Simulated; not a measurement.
Species: B, charge 0, doublet.

Property: first ionisation energy (B+ (singlet) against B (doublet)), in eV. UHF or UKS for unpaired electrons; spin-orbit terms are left out. CBS(X,Y): correlation extrapolated as X^-3, Hartree-Fock from the larger set. A bracket is a step between two methods taken in the basis named. The functionals are non-relativistic, so their misses hold any scalar relativity. Double hybrids freeze cores in their MP2 part. '+ core + X2C': CCSD(T) terms for core correlation (cc-pwCVTZ) and scalar relativity (cc-pVTZ-DK). Full CI freezes restricted core orbitals, also for open shells; the composite that ends in it estimates full CI at the basis-set limit. Where a partner has so few electrons that a lower coupled-cluster level is exact, that level stands in.

Measured: 8.30 eV (NIST values in pymatgen's periodic table), between the lowest fine-structure levels.

Q: What does PBE/def2-TZVPD give here, and how do the other levels compare?

A: PBE gives 8.67 eV, 0.37 eV above it. Errors of the others: r2SCAN/def2-TZVPD 0.46; B3LYP/def2-TZVPD 0.44; PBE0/def2-TZVPD 0.35; wB97M-V/def2-TZVPD -0.05; B2PLYP/def2-TZVPD 0.20; CCSD(T)/CBS(aug-cc-pVTZ,aug-cc-pVQZ) + core + X2C -0.03; CCSD(T)/CBS(aug-cc-pVTZ,aug-cc-pVQZ) + [FCI - CCSD(T)]/aug-cc-pVQZ + core + X2C -0.02 eV. Nearer than PBE: PBE0/def2-TZVPD, wB97M-V/def2-TZVPD, B2PLYP/def2-TZVPD, CCSD(T)/CBS(aug-cc-pVTZ,aug-cc-pVQZ) + core + X2C, CCSD(T)/CBS(aug-cc-pVTZ,aug-cc-pVQZ) + [FCI - CCSD(T)]/aug-cc-pVQZ + core + X2C.
